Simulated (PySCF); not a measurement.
Do core-level shifts follow atomic charges?

Species: C3H4FNS.
Geometry (PBE0-D3(BJ)/def2-SVP, Å), atoms numbered from 1 in this order:
```xyz
10
C3H4FNS angstrom
N     -1.7693    1.6808    0.8117
C     -1.2230    0.6787    0.6275
C     -0.5103   -0.5869    0.3861
F     -0.4094   -1.2823    1.5604
C      0.8815   -0.3401   -0.1796
S      0.8575    0.4488   -1.8079
H     -1.1047   -1.1795   -0.3305
H      1.4822    0.2348    0.5402
H      1.3674   -1.3168   -0.3190
H      0.4331    1.6601   -1.3841
```

Binding energies: PySCF 2.14.0, delta-SCF UKS SCAN, pcX-2 on the ionised atom, pcseg-1 elsewhere, spin-free X2C. Charges: PBE0/pcSseg-1 ground-state density, for the ionised atom.

```
atom                 environment  C 1s (eV)  Mulliken (e)  IAO (e)  Hirshfeld (e)  ESP (e)
  C5  sp3 carbon bound to sulfur     292.49        -0.364   -0.353         -0.075   -0.409
  C2              nitrile carbon     292.93        +0.061   +0.113         +0.074   +0.236
  C3              sp3 C–F carbon     294.99        +0.248   +0.156         +0.085   +0.374
```

Give the correlation coefficient and slope of binding energy on charge for each scheme.

Mulliken: r = 0.84, slope 3.6 eV per e; ESP: r = 0.75, slope 2.4 eV per e; IAO: r = 0.69, slope 3.3 eV per e; Hirshfeld: r = 0.68, slope 10.1 eV per e. Mulliken charges have the highest r, on only 3 points.

The point-charge model writes a binding energy as kq + V + constant, with V the potential of the other atoms' charges at the site. What does it give with the Hirshfeld charges?

V = Σ 14.40 eV Å × q/r over all other atoms: +1.87 eV at C5, -1.47 eV at C2, -0.34 eV at C3. Fitting binding energy − V to q gives k = 27.6 eV per e and leaves an rms residual of 0.26 eV, against 0.80 eV for the fit on q alone. The model has no term for differences in relaxation between sites.

One conformer (not necessarily the lowest) at the PBE0-D3(BJ)/def2-SVP geometry, without solvent, vibrations or thermal averaging.

Time and hardware: of two timed runs behind this (inputs of 10 atoms), the shorter took 9 s of wall time and the longer 44 s, on one thread (processor not recorded). For example: PBE0/pcSseg-1 NMR shielding, 9 s.
